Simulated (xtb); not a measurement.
xtb input (GFN2-xTB):

```bash
xtb mol.xyz --gfn 2 --sp --chrg -1 --uhf 0
```
mol.xyz:
```
11

C     -0.00558322     1.06374512    -0.38603103
C      0.00619137    -1.03716485    -0.05773859
C     -1.06341923     0.06866804     0.11781767
C      1.06212711     0.08115274     0.12147835
H     -0.01226405     2.06753296     0.06973792
H      0.01023035    -1.42530440    -1.07919593
H      0.00987292    -1.87345395     0.65675121
H     -1.32708106     0.11676990     1.20906634
H     -2.01630986    -0.04998724    -0.42504701
H      1.32144553     0.13232640     1.21362771
H      2.01820998    -0.02628991    -0.41809864
```

End of the output:

```
     8   1 H    0.991 --     3 C    0.953
     9   1 H    0.993 --     3 C    0.970
    10   1 H    0.991 --     4 C    0.953
    11   1 H    0.993 --     4 C    0.970
 ---------------------------------------------------------------------------

Topologies differ in total number of bonds
Writing topology from bond orders to xtbtopo.mol

molecular dipole:
                 x           y           z       tot (Debye)
 q only:        0.005      -0.885      -0.120
   full:        0.007      -1.304       0.583       3.631
molecular quadrupole (traceless):
                xx          xy          yy          xz          yz          zz
 q only:       -0.528       0.009      -2.245      -0.009       0.604       2.773
  q+dip:        0.225       0.012      -2.588      -0.019       2.573       2.363
   full:        0.646       0.013      -2.402      -0.017       2.643       1.757

           -------------------------------------------------
          | TOTAL ENERGY              -12.190314826603 Eh   |
          | GRADIENT NORM               0.034377420479 Eh/α |
          | HOMO-LUMO GAP               8.073119846068 eV   |
           -------------------------------------------------

------------------------------------------------------------------------
------------------------------------------------------------------------
 total:
 SCF:
Note: The following floating-point exceptions are signalling: IEEE_UNDERFLOW_FLAG IEEE_DENORMAL
normal termination of xtb
```
